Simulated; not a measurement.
**Match the barriers**

Saddle point of C2H5FO, singlet (C₂H₅FO (OCCF) → C₂H₃F (C=CF) + H₂O; bonds formed: O1–H8; bonds broken: O1–C2, C5–H8), PBE0-D4/def2-TZVP structure:

```xyz
9
angstrom
O -1.3073 -0.4395 0.5724
C 0.3143 -0.5767 -0.2430
H -0.0055 -0.8784 -1.2341
H 0.7210 -1.3615 0.3839
C 0.6665 0.7713 -0.0262
F 1.5361 1.0108 1.0109
H 0.8573 1.4258 -0.8706
H -0.7224 0.6161 0.4300
H -2.0598 -0.5679 -0.0232
```

Basis: def2-TZVPP, with def2-QZVPP for the basis limit; cores frozen in the correlated methods. B3LYP uses VWN-RPA correlation. Extrapolation: Hartree–Fock as exp(−7.88 √X), correlation as X^−2.97. Four methods, as single points on the PBE0-D4 structures, gave these electronic barriers from the start structure: 64.18, 71.49, 81.22, 94.53 kcal/mol.

Question: The methods were, in alphabetical order, B3LYP-D4, BHLYP-D4, BLYP-D4, HF. Which gave which? (Judge from chemistry; the calculation decides.)

Answer: Computed: BLYP-D4 64.18; B3LYP-D4 71.49; BHLYP-D4 81.22; HF 94.53 kcal/mol. For comparison, CCSD(T) at an estimated basis limit (MP2 extrapolated from triple and quadruple zeta, plus CCSD(T) − MP2 in triple zeta) gives 75.49 kcal/mol.

No T1 diagnostic of these runs exceeds 0.018.

For scale, one of the runs: CCSD(T)/def2-TZVPP, 194 basis functions (an equivalent command: `dft run in.yaml --threads 4`). Time: 49 s of wall clock on 4 CPU threads; the host was shared. Peak host memory: 2.4 GiB.
